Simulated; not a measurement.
Input (wB97X-V/def2-TZVPD):

Input:
```yaml
crystal:
  periodic: [false, false, false]
  atoms:
    - {symbol: Al, position_ang: [-0.00000000, -0.00000000, -0.11472573]}
    - {symbol: H, position_ang: [0.00000000, 0.00000000, 1.49143454]}
basis:
  gaussian:
    orbitals: def2-TZVPD
hamiltonian:
  xc: {name: wB97X-V}
total_charge: -1
magnetization: {spin_polarized: true, initial_magnetization: 1}
```

Output:

```
Functional definition: wB97X-V
integrals: 0.01 GiB planned
324 factors; their error is unknown
integrals: 0.05 GiB planned
117 factors; integrals over basis functions are off by at most 5.7e-5 eV
mean field: 0.18 GiB planned
mean field evaluation 1: about -6610.1101 eV, gradient 5.5e0 eV
mean field evaluation 2: about -6610.4219 eV, gradient 2.4e0 eV
mean field evaluation 4: about -6610.4628 eV, gradient 2.0e-1 eV
mean field evaluation 8: about -6610.4726 eV, gradient 1.2e-2 eV
mean field evaluation 16: about -6610.4726 eV, gradient 8.8e-5 eV
mean field -6610.47259260 eV, -242.9303870390 hartree, gradient 4.8e-5 eV, S^2 0.758796; 2 other end points of the search recorded, 0 dependent functions left out
reference -6610.47259120 eV, -242.9303869875 hartree; 8, 7 occupied and 44, 45 virtual orbitals, 324 factors
Total energy: -6610.47259120 eV, -242.9303869875 hartree
```

This state (charge -1, doublet) is run at the relaxed geometry of the species with charge 0 and multiplicity 3.
